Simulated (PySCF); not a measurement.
# C4H6O (CH3O ... C3H3): the cost of one run

Computed with PySCF 2.14.0 and routines of our own; the level stands in each step. Atoms count from 0.

### 1 The system as given

11 atoms, charge 0, high-spin multiplicity 3; geometry from: GFN2-xTB fragments, placed rigidly.

The system (radical pair): CH3O···C3H3. The radical centres are 2.38 Å apart, edge to face; the spin sites are atoms 0, 1, 2, 3, 4 (1 unpaired) and atoms 5, 6, 7, 8, 9, 10 (1 unpaired).

### 2 Magnetic exchange: CASSCF and SC-NEVPT2/def2-SVP (2,2)

Job settings and geometry (Å):

```
{"job": {"kind": "cas", "basis": "def2-SVP", "active": "magnetic", "zfs": true}, "charge": 0, "high_spin_multiplicity": 3, "spin_sites": [[[0, 1, 2, 3, 4], 1], [[5, 6, 7, 8, 9, 10], 1]]}
C     -0.181100    -0.005600    -1.782200
O     -1.419900     0.547400    -1.932900
H      0.624900     0.686400    -1.915300
H     -0.041300    -1.059900    -1.931500
H     -2.096400    -0.134800    -1.872300
C      0.518900    -0.005600     0.497800
C      0.519500    -0.006000     1.849600
C      0.519100    -0.005600     3.069000
H     -0.406200    -0.005500    -0.049500
H      1.443700    -0.005500    -0.049900
H      0.518700    -0.005400     4.117200
```

Method: CASSCF and SC-NEVPT2/def2-SVP spin states, gas phase.

On the command line:

```
OMP_NUM_THREADS=1 python exch_run.py task.json out
```

One launch serves the whole session: the jobs run in the order shown.

**Question.** How long does this first job take on 1 thread of Arm Neoverse V1, shared host, and how much memory does it need?

About 3.5 s, with a peak of 0.25 GiB.
